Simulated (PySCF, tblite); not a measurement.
Task: Write Cartesian coordinates for InChI=1S/C2H2FOP/c3-2-1-5(2)4/h1,5H as optimised with GFN2-xTB.

Result: 
```xyz
7
C2H2FOP angstrom
O      1.7812   -0.3398   -1.2750
P      0.9626   -0.1162   -0.0921
C     -0.5991    0.7945   -0.0151
C     -0.7713   -0.5277    0.1137
F     -1.7940   -1.3572    0.2021
H      1.6148   -0.1327    1.1288
H     -1.1909    1.6840   -0.0895
```

Any rigid rotation of these coordinates is as good. Atoms count from 1 in this order. P2 (phosphoryl phosphorus) has angles from 43.6° to 127.0°. The 3-membered ring P2–C3–C4 has internal angles of 43.6° to 68.8°.

Bonds between heavy atoms (Å): O1=P2 1.456, P2–C3 1.809, C3=C4 1.340, C4–F5 1.320, P2–C4 1.794.

The geometry is computed with GFN2-xTB (gas phase).

Point group: C1 (no symmetry element, even within 0.4 Å). Its GFN2-xTB frequencies are all real (lowest 199 cm⁻¹).

Cost: one of the runs behind this, the PBE0/pcSseg-1 NMR shielding run (7 atoms in its input), took 6.7 s on one thread (processor not recorded).
